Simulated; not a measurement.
## Band structure of C

```
C
1.0
    -1.18407    1.18407    1.18407
     1.18407   -1.18407    1.18407
     1.18407    1.18407   -1.18407
C
1
Direct
  0.00000 0.00000 0.00000
```

The structure comes from a relaxation in the same program, started in the bcc type, and has space group Im-3m. Whether it is a known phase or the ground state wasn't checked.

Level of theory: DFT, r2SCAN, all-electron LAPW, scalar-relativistic.

Settings: a Γ-centred 16×16×16 k mesh, Fermi–Dirac smearing of 0.03 eV, basis error target 0.25 meV/atom, no spin polarisation.

Points in fractions of the reciprocal vectors of this cell: Γ (0, 0, 0), H (0.5, -0.5, 0.5), N (0, 0, 0.5), P (0.25, 0.25, 0.25). The path joins them by straight lines in the order Γ–H–N–Γ–P–H–P–N; legs that retrace an earlier one aren't tabulated. Energies are in eV from the Fermi level.

Question: List the levels at H between -5 and 5 eV.

Answer: -1.68 (×3), 0.46.

Question: List the levels at Γ between -5 and 5 eV.

Answer: none.

Question: List the levels at P between -5 and 5 eV.

Answer: -3.20 (×3).

Question: What is the band gap?

Answer: none: bands cross the Fermi level, a metal.

Cost: the run behind this took 11 s (wall time) on one thread (processor not recorded). The program was a development build.
